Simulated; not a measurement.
# Strength of the N–C bond: C2F3N → CF3 + CN

Species: C2F3N `[C-]#[N+]C(F)(F)F`, singlet; CF3 (trifluoromethyl radical) `F[C](F)F`, doublet; CN, doublet. 

Shapes, held fixed at every level: PBE0-D4/def2-TZVP. Programs: an electronic-structure code. The zero-point and thermal change to 298 K, harmonic and unscaled (PBE0-D4/def2-TZVP), is -9.4 kJ/mol.

Estimate ΔH(298 K) of this reaction.

B2PLYP/def2-TZVPP gives ΔH(298 K) = +402.7 kJ/mol; the levels span +345.1 to +473.0. The median of the levels is +408.3. Hartree–Fock misses the correlation of the pair that is broken and comes out low. No measured value is set beside it here. Spin contamination: CN (⟨S²⟩ up to 1.11). Open shells run unrestricted unless RO is named. Core time is wall time times threads, on shared x86 and Arm servers, and rough.

```
                level                    kind  ΔH(298 K) (kJ/mol) core time (sum over the molecules)
          HF/def2-SVP            Hartree–Fock              +345.1                                  –
     SPW92/def2-TZVPP                     LDA              +473.0                              5.2 s
  B3LYP-D4/def2-TZVPP           global hybrid              +408.3                               13 s
  BHLYP-D4/def2-TZVPP           global hybrid              +428.3                               12 s
r2SCAN0-D4/def2-TZVPP           global hybrid              +407.2                               22 s
   wB97X-V/def2-TZVPP  range-separated hybrid              +439.9                               34 s
    B2PLYP/def2-TZVPP           double hybrid              +402.7                               18 s
```

Timing: 24 timed runs behind this (inputs of 2 to 6 atoms) took 0.6 to 52 s of wall time each (median 1.9 s), on 2 to 4 threads of Arm Neoverse V1 (where recorded). For example: BHLYP-D4/def2-TZVPP single point (3 runs), 1.1 to 1.7 s each; B3LYP-D4/def2-TZVPP single point (3 runs), 0.9 to 1.9 s each; wB97X-V/def2-TZVPP single point (3 runs), 4 to 4.7 s each; PBE0-D4/def2-TZVP vibrational analysis (3 runs), 6.5 to 52 s each. Each time covers all that its run computed. Some hosts were shared, and the program was a development build.
